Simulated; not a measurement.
in.yaml

```yaml
crystal:
  periodic: [false, false, false]
  atoms:
    - {symbol: Ge, position_ang: [0.000000, 0.000000, 0.000000]}
    - {symbol: H, position_ang: [0.000000, 0.000000, 5.486000]}
basis:
  gaussian: {orbitals: cc-pVTZ}
magnetization: {spin_polarized: false, initial_magnetization: 1}
correlation: {method: bccd_t, electrons: outside_noble_gas, diis_vectors: 4}
scf: {lower_state_search: off}
output: {forces: true}
```

```sh
$ dft run in.yaml --threads 1 --pin off --events-out ev --progress --plain --max-ram 2393MiB
```

Log:

```
these checks for a lower state are left out or cut short: starts, cluster_reference, orbital_swaps, neighbouring_geometries, increment
349 factors; integrals over basis functions are off by at most 1.6e-4 eV
mean field evaluation 1: about -56480.0640 eV, gradient 1.2e1 eV
mean field evaluation 2: about -56480.0640 eV, gradient 1.2e1 eV
mean field evaluation 4: about -56484.7851 eV, gradient 7.1e0 eV
mean field evaluation 8: about -56485.3907 eV, gradient 2.0e0 eV
mean field evaluation 16: about -56485.4228 eV, gradient 1.7e-6 eV
mean field evaluation 32: about -56485.4231 eV, gradient 1.4e-3 eV
mean field -56485.42308398 eV, -2075.8010111414 hartree, gradient 1.6e-9 eV, S^2 0.750000; 1 other end points of the search recorded, 0 dependent functions left out
14 core orbitals not correlated: weight in the atoms' cores, before any rotation towards them, 1.000 or more for the frozen orbitals, at most 0.000 for the correlated occupied ones
reference -56485.42308398 eV, -2075.8010111414 hartree; 3, 2 occupied and 40, 41 virtual orbitals, 349 factors
second order -1.71628530 eV of doubles, -0.00004057 eV of singles
cycle   1  -2.08838776 eV  change   -3.7e-1 eV  update   6.8e-2
cycle   2  -2.27450297 eV  change   -1.9e-1 eV  update   4.2e-2
cycle   3  -2.34836583 eV  change   -7.4e-2 eV  update   3.1e-2
cycle   4  -2.44026107 eV  change   -9.2e-2 eV  update   2.2e-2
...
cycle   7  -2.44669484 eV  change  -1.0e-10 eV  update   6.3e-9
cycle   8  -2.44669484 eV  change   3.6e-10 eV  update   6.2e-9
cycle   9  -2.44669485 eV  change   -5.9e-9 eV  update   6.3e-9
cycle  10  -2.44669485 eV  change   -3.9e-9 eV  update   5.3e-9
cycle  11  -2.44669485 eV  change   -1.2e-9 eV  update   4.6e-9
cycle  12  -2.44669485 eV  change    5.6e-9 eV  update   4.0e-9
cycle  13  -2.44669484 eV  change    5.7e-9 eV  update   2.4e-9
cycle  14  -2.44669484 eV  change    1.4e-9 eV  update   1.1e-9
cycle  15  -2.44669484 eV  change   2.5e-10 eV  update  6.7e-10
cycle  16  -2.44669484 eV  change  -9.7e-11 eV  update  5.8e-10
perturbative correction -0.10836692 eV, -0.0039824110 hartree
the calculation of the forces begins
Total energy: -56487.97814575 eV, -2075.8949079294 hartree
Atom 0 at     0.000000     0.000000     0.000000 Å, force     0.000000     0.000000     0.000788 eV/Å
Atom 1 at     0.000000     0.000000     5.486000 Å, force     0.000000     0.000000    -0.000788 eV/Å
Dipole moment:     0.000000     0.000000    -0.002889 e Å
Checks for a lower state left out: starts, cluster_reference, orbital_swaps, neighbouring_geometries, increment
```

Forces (eV/Å):
```
Ge   0.000  0.000  0.001
H    0.000  0.000 -0.001
```

Ran on 1 thread of Arm Neoverse V2, shared host: 5 s wall, 0.27 GiB peak host memory.
